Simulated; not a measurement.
## One arrangement of a pair

The pair of NH4⁺ (SMILES [NH4+], atoms 1–5) and CH3NO (SMILES NC=O, atoms 6–11), both closed shells, in one local arrangement (a lower one may exist), relaxed at PBE0-D4/def2-TZVP:

```xyz
11
angstrom
N 0.5107 -0.0340 -2.1996
H -0.2603 0.3163 -2.7662
H 0.7335 -0.9801 -2.5043
H 0.2064 -0.0444 -1.1331
H 1.3236 0.5598 -2.3509
N -0.7926 -0.0792 2.3795
C -0.0545 0.1404 1.3102
O -0.4074 -0.1727 0.1691
H -1.6945 -0.5235 2.2898
H -0.4735 0.1895 3.2954
H 0.9087 0.6278 1.5100
```

Computed with an electronic-structure code (basis: def2-TZVPPD, with def2-QZVPPD for the basis limit); correlated methods freeze the cores. B3LYP uses VWN-RPA correlation. Extrapolation: Hartree–Fock as exp(−7.88 √X), correlation as X^−2.97. Interaction energies count from these two fragments, frozen as in the pair, with the counterpoise correction; negative means bound.

(1) What is the interaction energy by CCSD(T) at an estimated basis limit (MP2 extrapolated from triple and quadruple zeta, plus CCSD(T) − MP2 in triple zeta)? (Judge from chemistry; the value comes from the calculation.)

(2) Which atoms make the shortest contact between the fragments?

No T1 diagnostic of these runs exceeds 0.018.

Results:

(1) Computed: -35.09 kcal/mol. Hartree–Fock alone gives -33.38 kcal/mol at the basis limit. It counts from the two fragments frozen as in the pair.

The same quantity by other methods in triple zeta, and each one's difference from that estimate:
| method | E_int (kcal/mol) | difference |
| --- | --- | --- |
| PBE-D4 | -36.91 | -1.82 |
| revPBE-D4 | -35.52 | -0.42 |
| BLYP-D4 | -35.76 | -0.66 |
| r2SCAN-D4 | -36.90 | -1.81 |
| B97M-V | -35.68 | -0.59 |
| PBE0-D4 | -37.38 | -2.28 |
| B3LYP-D4 | -36.63 | -1.53 |
| HSE06-D4 | -37.36 | -2.26 |
| wB97X-V | -36.04 | -0.95 |
| wB97M-V | -35.90 | -0.80 |
| B2PLYP | -35.10 | 0.00 |
| HF | -33.33 | 1.76 |
| MP2 | -34.19 | 0.91 |
| CCSD | -34.01 | 1.09 |
| CCSD(T) | -34.21 | 0.88 |
Differences are method less estimate.

(2) H4 and O8, 1.45 Å apart.

Energy to bend the free fragments (PBE0-D4 minima) into their shapes in the pair, CCSD(T)/def2-TZVPPD: NH4⁺ 3.21 kcal/mol; CH3NO 1.13 kcal/mol. This must be added to the interaction energy to get the binding energy from relaxed fragments.

Basis-set superposition shift (counterpoise-corrected less uncorrected): CCSD(T) 0.96; MP2 0.98; HF 0.05; PBE0-D4 0.06; wB97M-V 0.06 kcal/mol.

For scale, one of the runs: CCSD(T)/def2-TZVPPD, 270 basis functions, launched by `dft run in.yaml --threads 4 --pin off --events-out ev --progress --plain --max-ram 9574MiB`. Time: 2.8 min of wall clock on 4 CPU threads of an Arm Neoverse V1; the host was shared. Peak host memory: 7.3 GiB.
